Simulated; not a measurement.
C₅H₅⁻. Charge -1, multiplicity 1. Geometry PBE-D4/def2-SVPD; atoms count from 1.

```xyz
10

C    -0.273   -0.867    0.761
C     1.227    0.936   -0.344
C    -0.193    0.556   -0.786
C     0.765   -0.529   -0.315
C    -1.132    0.103    0.339
H    -0.229   -1.488    1.677
H     1.206   -1.301   -0.974
H    -0.539    0.672   -1.831
H     1.206    1.365    0.687
H    -2.038    0.555    0.787
```

The restricted singlet is unstable towards broken spin symmetry in Hartree–Fock (as tested in another run); at PBE0-D4/def2-TZVPD this wasn't settled. The highest occupied level of the charge -1 singlet lies above zero (up to 0.76 eV). The electron is either unbound and held by the finite basis, or the level is raised by self-interaction error. Another isomer (singlet) lies 4.25 eV lower at PBE0-D4/def2-TZVPD; other spin states weren't run for this one.

Q: Estimate the Mulliken populations from the PBE0/def2-TZVPD orbitals of the program.

A: 
```
atom  charge (e)
  C1       -0.32
  C2       -0.68
  C3       -0.13
  C4       -0.13
  C5       -0.32
  H6        0.13
  H7        0.16
  H8        0.16
  H9        0.02
 H10        0.13
```
Mulliken values depend strongly on the basis. With diffuse functions, as here, like atoms can get unlike values, and bond orders can come out too low or too high.

Q: And the Mayer bond orders between heavy atoms (over 0.3)?

A: C1–C4 0.96 (1.53 Å); C1–C5 1.59 (1.36 Å); C2–C3 1.05 (1.54 Å); C2–C4 1.06 (1.54 Å); C3–C4 0.91 (1.52 Å); C3–C5 0.96 (1.53 Å).
